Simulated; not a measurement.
We consider 1T (CdI2-type) HfSe2, described by PBE-D3(BJ) (PAW).

Run with plane-wave cutoff 520 eV, 12×12×6 k mesh (along the axes of the cell as run), Fermi–Dirac smearing 0.01 eV, scalar-relativistic PAW data made under PBE.

Shape and atoms are relaxed at each volume.

Pressure at four volumes; x = ln(V/24.286 Å³). One pressure is withheld.

```json
[
 {"V (Å³/atom)": "23.315", "x": "-0.0408", "P (GPa)": "1.565"},
 {"V (Å³/atom)": "24.286", "x": "0.0000", "P (GPa)": "-0.003"},
 {"V (Å³/atom)": "24.772", "x": "0.0198", "P (GPa)": "-0.574"},
 {"V (Å³/atom)": "25.258", "x": "0.0392", "P (GPa)": "?"}
]
```

### Question
Pass a parabola P(x) through the three rows shown, estimate the bulk modulus and its pressure derivative near zero pressure, and predict the withheld pressure.

### Answer
Slopes between the rows: (-0.003 − (1.565))/(0.0000 − (-0.0408)) = -38.43 and (-0.574 − (-0.003))/(0.0198 − (0.0000)) = -28.84 GPa. Their difference over the span 0.0606 is c = 9.59/0.0606 = 158.3 GPa, so P(x) = 1.565 + (-38.43)(x − (-0.0408)) + 158.3 (x − (-0.0408))(x − (0.0000)). At the middle row B = −dP/dx = −[-38.43 + 158.3 × 0.0408] = 32.0 GPa, and B′ = dB/dP = 2c/B = 9.9. At x = 0.0392 the parabola gives -1.013 GPa; the run gives -1.015 GPa. The Birch–Murnaghan fit to the energies at all volumes has B0 = 31.8 GPa and B′ = 9.7.

Note: the bulk modulus comes from volumes at which shape and atoms were relaxed.

Spin–orbit coupling is not included.
